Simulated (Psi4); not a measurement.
# CH4O2 (methanediol) at HSE06/aug-cc-pVDZ

What is the vertical ionisation energy of CH4O2 (methanediol) at HSE06/aug-cc-pVDZ? 

The results are computed with Psi4 1.11.

2 further runs of the same task are left out: 2 set aside as unsound or not needed. Runs told in other sessions of the task aren't counted.

### 1 Starting point

CH4O2: 7 atoms, total charge 0, spin state singlet. SMILES: `OCO`. The shape is that of a PBE0-D4/def2-TZVP optimisation. This is one conformer, not always the lowest.

Bond lengths: O1–C2 1.396 Å, C2–O3 1.396 Å, O1–H4 0.962 Å, C2–H5 1.095 Å, C2–H6 1.095 Å, O3–H7 0.962 Å. Angles: O1–C2–O3 112.9°, O1–C2–H5 112.0°, O1–C2–H6 105.2°, O3–C2–H5 105.2°, O3–C2–H6 112.0°, C2–O1–H4 107.9°, C2–O3–H7 107.9°, H5–C2–H6 109.5°.

### 2 Energy and forces at HSE06/aug-cc-pVDZ

File run_ase.py:

```python
import numpy as np
from ase.calculators.psi4 import Psi4
from ase import Atoms

atoms = Atoms(['O', 'C', 'O', 'H', 'H', 'H', 'H'], positions=[
    [-1.036860, 0.556710, 0.316610],
    [-0.087300, -0.397120, -0.055620],
    [1.190480, 0.142040, -0.218750],
    [-1.091740, 1.210200, -0.387450],
    [-0.328420, -0.862350, -1.017040],
    [-0.114970, -1.154590, 0.734550],
    [1.468830, 0.505120, 0.627690],
])
calc = Psi4(atoms=atoms, method='hse06', basis='aug-cc-pVDZ', memory='2200MB', num_threads=1, charge=0, multiplicity=1, label='psi4-calc')
calc.psi4.set_options({'puream': True, 'e_convergence': 1e-09, 'd_convergence': 1e-08, 'scf_type': 'pk', 'dft_radial_points': 99, 'dft_spherical_points': 590})
atoms.calc = calc

forces = atoms.get_forces()
print(f'energy: {atoms.get_potential_energy():.6f} eV')
print('forces / eV A^-1')
print(np.round(forces, 5))
```

Command:

```console
$ python run_ase.py
```

psi4-calc.dat:

```text
[...]
  Running in c1 symmetry.
[...]
  Nuclear repulsion =   81.844903172971939
[...]
  Multiplicity = 1
[...]
  Nalpha       = 13
  Nbeta        = 13
[...]
    Number of basis functions: 105
[...]
   @RKS iter   1:  -190.54513611022989   -2.56141e-01   7.29744e-03 ADIIS/DIIS
[...]
   @RKS iter  11:  -190.79310060001066    2.50111e-12   2.07550e-09 DIIS
[...]
    Orbital Energies [Eh]
    ---------------------
    Doubly Occupied:
       1A    -19.223714     2A    -19.223713     3A    -10.314743
       4A     -1.090593     5A     -1.022455     6A     -0.687895
       7A     -0.570217     8A     -0.483069     9A     -0.467906
      10A     -0.426207    11A     -0.333710    12A     -0.321966
      13A     -0.292025
[...]
  @RKS Final Energy:  -190.79310060001066
   => Energetics <=
    Nuclear Repulsion Energy =             81.8449031729719394
    One-Electron Energy =                -423.0030024887375362
    Two-Electron Energy =                 168.9187036417875731
    DFT Exchange-Correlation Energy =     -18.5537049260326441
    Empirical Dispersion Energy =           0.0000000000000000
    VV10 Nonlocal Energy =                  0.0000000000000000
    Total Energy =                       -190.7931006000106606
[...]
 Multipole Moments:
 ------------------------------------------------------------------------------------
     Multipole            Electronic (a.u.)      Nuclear  (a.u.)        Total (a.u.)
 ------------------------------------------------------------------------------------
 L = 1.  Multiply by 2.5417464519 to convert [e a0] to [Debye]
 Dipole X            :          0.1772923           -0.1665352            0.0107570
 Dipole Y            :          0.8065071           -0.7575102            0.0489969
 Dipole Z            :          0.1129581           -0.1060932            0.0068649
 Magnitude           :                                                    0.0506314
[...]
  -Total Gradient:
     Atom            X                  Y                   Z
    ------   -----------------  -----------------  -----------------
       1        0.002682344010    -0.002112652489    -0.001832821342
       2        0.000272071378     0.001246388396     0.000177943799
       3       -0.003412957994    -0.001220286686     0.001362967641
       4        0.000400436603    -0.001269935974     0.000846686040
       5        0.000817341799     0.001539084874     0.003309479571
       6        0.000081428417     0.002550014221    -0.002739420066
       7       -0.000838037885    -0.000720667414    -0.001123161911
[...]
```

The script printed:

```text
energy: -5191.744711 eV
forces / eV A^-1
[[-0.13793  0.10864  0.09425]
 [-0.01399 -0.06409 -0.00915]
 [ 0.1755   0.06275 -0.07009]
 [-0.02059  0.0653  -0.04354]
 [-0.04203 -0.07914 -0.17018]
 [-0.00419 -0.13113  0.14087]
 [ 0.04309  0.03706  0.05776]]
```

It took 55 s on 1 thread of AMD EPYC 7B13 (Zen 3), shared host; peak memory 1.2 GiB.

### 3 The doublet cation: a single-point energy at UHSE06/aug-cc-pVDZ

File calc.py:

```python
import psi4

psi4.set_memory(2200000000)
psi4.set_num_threads(1)
psi4.set_output_file('ch4o2.out', False)

geom = psi4.geometry("""
1 2
O
C 1 1.396428
O 2 1.396434 1 112.93141
H 1 0.962165 2 107.91772 3 61.70393
H 2 1.094946 1 111.99529 4 -56.90604
H 2 1.094941 5 109.52101 3 -120.56382
H 3 0.962168 2 107.91717 6 -56.90652
units angstrom
symmetry c1
""")

options = {'basis': 'aug-cc-pVDZ', 'reference': 'uks', 'puream': True, 'e_convergence': 1e-09, 'd_convergence': 1e-08, 'scf_type': 'pk', 'dft_radial_points': 99, 'dft_spherical_points': 590, 'maxiter': 100}
psi4.set_options(options)

E, wfn = psi4.energy("hse06", molecule=geom, return_wfn=True)
psi4.oeprop(wfn, "QUADRUPOLE", "MULLIKEN_CHARGES", "WIBERG_LOWDIN_INDICES")
print('E =', round(E, 9))
for k, v in sorted(psi4.core.scalar_variables().items()):
    print(f'{k:45s} {v:18.10f}')
```

Command:

```console
$ python calc.py
```

ch4o2.out:

```text
[...]
  Running in c1 symmetry.
[...]
  Nuclear repulsion =   81.844887332254444
[...]
  Multiplicity = 2
[...]
  Nalpha       = 13
  Nbeta        = 12
[...]
    Number of basis functions: 105
[...]
   @UKS iter   1:  -190.29724194961770   -8.24735e-03   4.48721e-03 DIIS/ADIIS
[...]
   @UKS iter  14:  -190.39029035415675    8.10019e-12   2.72724e-09 DIIS
[...]
   @S^2 Observed:                7.578733082E-01
[...]
  @UKS Final Energy:  -190.39029035415675
   => Energetics <=
    Nuclear Repulsion Energy =             81.8448873322544443
    One-Electron Energy =                -414.8362139061092648
    Two-Electron Energy =                 160.8509460441879924
    DFT Exchange-Correlation Energy =     -18.2499098244898832
    Empirical Dispersion Energy =           0.0000000000000000
    VV10 Nonlocal Energy =                  0.0000000000000000
    Total Energy =                       -190.3902903541567468
  UHF NO Occupations:
  HONO-2 :   11  A 1.9997110
  HONO-1 :   12  A 1.9968905
[...]
 Multipole Moments:
 ------------------------------------------------------------------------------------
     Multipole            Electronic (a.u.)      Nuclear  (a.u.)        Total (a.u.)
 ------------------------------------------------------------------------------------
 L = 1.  Multiply by 2.5417464519 to convert [e a0] to [Debye]
 Dipole X            :          0.0000005           -0.0000008           -0.0000003
 Dipole Y            :         -0.6549463            0.6525295           -0.0024168
 Dipole Z            :         -0.4340512            0.4324546           -0.0015966
 Magnitude           :                                                    0.0028966
 L = 2.  Multiply by 1.3450342976 to convert [e a0^2] to [Debye ang]
 Quadrupole XX       :        -19.3793160           10.3146620           -9.0646539
 Quadrupole XY       :          1.7769416           -3.4668091           -1.6898675
[...]
  Mulliken Charges: (a.u.)
   Center  Symbol    Alpha    Beta     Spin     Total
       1     O     4.33365  3.85755  0.47610 -0.19120
       2     C     2.36089  2.43930 -0.07841  1.19981
       3     O     4.33366  3.85754  0.47612 -0.19120
       4     H     0.39157  0.40107 -0.00950  0.20735
       5     H     0.59432  0.52173  0.07259 -0.11605
       6     H     0.59433  0.52174  0.07259 -0.11607
       7     H     0.39157  0.40107 -0.00950  0.20736
   Total alpha = 13.00000, Total beta = 12.00000, Total charge =  1.00000
  Wiberg Bond Indices using Orthogonal Lowdin Orbitals:
[...]
```

The script printed:

```text
E = -190.390290354
CURRENT ENERGY                                   -190.3902903542
CURRENT REFERENCE ENERGY                         -190.3902903542
DD SOLVATION ENERGY                                 0.0000000000
DFT FUNCTIONAL TOTAL ENERGY                      -190.3902903542
DFT TOTAL ENERGY                                 -190.3902903542
DFT VV10 ENERGY                                     0.0000000000
DFT XC ENERGY                                     -18.2499098245
GRID ELECTRONS ALPHA                               12.9999998181
GRID ELECTRONS BETA                                11.9999998098
GRID ELECTRONS TOTAL                               24.9999996279
NUCLEAR REPULSION ENERGY                           81.8448873323
ONE-ELECTRON ENERGY                              -414.8362139061
PCM POLARIZATION ENERGY                             0.0000000000
PE ENERGY                                           0.0000000000
SCF ITERATION ENERGY                             -190.3902903542
SCF ITERATIONS                                     14.0000000000
SCF TOTAL ENERGY                                 -190.3902903542
TWO-ELECTRON ENERGY                               160.8509460442
XC GRID RADIAL POINTS                              99.0000000000
XC GRID SPHERICAL POINTS                          590.0000000000
XC GRID TOTAL POINTS                           393245.0000000000
```

Wall time 67 s (1 thread of AMD EPYC 7B13 (Zen 3), shared host); peak memory 1.2 GiB.

### 4 Results

At HSE06/aug-cc-pVDZ:

| quantity | value |
| --- | --- |
| singlet CH4O2: total energy | -190.79310 Eh |
| singlet CH4O2: dipole moment | 0.13 D |
| singlet CH4O2: HOMO energy | -7.95 eV |
| singlet CH4O2: LUMO energy | -0.39 eV |
| singlet CH4O2: HOMO–LUMO gap | 7.55 eV |
| singlet CH4O2: largest force on an atom | 0.199 eV/Å |
| doublet cation: total energy | -190.39029 Eh |
| doublet cation: HOMO energy (highest over α and β) | -16.12 eV |
| doublet cation: LUMO energy (lowest over α and β) | -14.02 eV |
| doublet cation: ⟨S²⟩ | 0.758 |
| vertical ionisation energy (to the doublet cation) | 10.961 eV |

Removing an electron at fixed nuclei costs 10.96 eV (1058 kJ/mol). −ε(HOMO) before ionisation, 7.95 eV, is 3.01 eV below this ionisation energy. Mulliken charges (doublet cation) run from -0.19 on O1 to +1.20 on C2; in a basis this large or diffuse they mean little.
